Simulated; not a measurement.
The input (input.yaml):

```yaml
crystal:
  periodic: [false, false, false]
  atoms:
    - { symbol: B, position_ang: [0.0, 7.6e-05, -0.323707] }
    - { symbol: H, position_ang: [0.0, -0.001034, 0.874229] }
    - { symbol: Cl, position_ang: [1.51377, -1.2e-05, -1.190459] }
    - { symbol: Cl, position_ang: [-1.513771, -1.2e-05, -1.190459] }
    - { symbol: H, position_ang: [0.0, 0.000983, 3.810396] }
magnetization:
  spin_polarized: true
  initial_magnetization: 1
basis:
  gaussian: { orbitals: cc-pVDZ }
hamiltonian:
  xc: pbe0
  dispersion: d4
neb:
  order_check: false
  images: 5
  f_tol: 0.05
  max_iterations: 60
  final_atoms:
    - { symbol: B, position_ang: [-2.9e-07, -3.762e-05, -0.6597508] }
    - { symbol: H, position_ang: [-3.0e-08, 7.212e-05, 2.4035802] }
    - { symbol: Cl, position_ang: [1.53541364, -6.648e-05, -1.46520993] }
    - { symbol: Cl, position_ang: [-1.53541436, -6.648e-05, -1.46520967] }
    - { symbol: H, position_ang: [4.0e-08, 9.946e-05, 3.1665902] }
  initial_path:
    images:
      - { positions_ang: [[0.0, 7.6e-05, -0.323707], [0.0, -0.001034, 0.874229], [1.51377, -1.2e-05, -1.190459], [-1.513771, -1.2e-05, -1.190459], [0.0, 0.000983, 3.810396]] }
      - { positions_ang: [[-8.0e-08, 4.078e-05, -0.21580467], [-4.0e-08, -0.00066303, 1.06281933], [1.54611323, -4.126e-05, -1.10363937], [-1.5461141, -4.126e-05, -1.10363929], [-1.0e-08, 0.00070576, 3.340264]] }
      - { positions_ang: [[-1.5e-07, 5.56e-06, -0.10790233], [-8.0e-08, -0.00029206, 1.25140966], [1.57845646, -7.051e-05, -1.01681975], [-1.5784572, -7.051e-05, -1.01681958], [-3.0e-08, 0.00042852, 2.870132]] }
      - { positions_ang: [[-2.3e-07, -2.965e-05, 0.0], [-1.2e-07, 7.891e-05, 1.44], [1.61079969, -9.977e-05, -0.93000012], [-1.61080031, -9.977e-05, -0.92999987], [-4.0e-08, 0.00015128, 2.39999999]] }
      - { positions_ang: [[-2.5e-07, -3.231e-05, -0.21991693], [-9.0e-08, 7.665e-05, 1.7611934], [1.58567101, -8.867e-05, -1.10840339], [-1.58567166, -8.867e-05, -1.10840313], [-1.0e-08, 0.00013401, 2.65553006]] }
      - { positions_ang: [[-2.7e-07, -3.497e-05, -0.43983387], [-6.0e-08, 7.438e-05, 2.0823868], [1.56054233, -7.757e-05, -1.28680666], [-1.56054301, -7.757e-05, -1.2868064], [1.0e-08, 0.00011673, 2.91106013]] }
      - { positions_ang: [[-2.9e-07, -3.762e-05, -0.6597508], [-3.0e-08, 7.212e-05, 2.4035802], [1.53541364, -6.648e-05, -1.46520993], [-1.53541436, -6.648e-05, -1.46520967], [4.0e-08, 9.946e-05, 3.1665902]] }
```

Run as:

```bash
$ dft run input.yaml --threads 1 --pin off --max-ram 2048MiB --backend cpu --events-out ev --progress --plain --runs-dir out
```

Hardware: 1 thread of Arm Neoverse V1, on a shared host.

Task: Roughly how long does this run take, and how much memory?

Result: 7.9 min, with a peak of 0.15 GiB, for 33 band iterations.
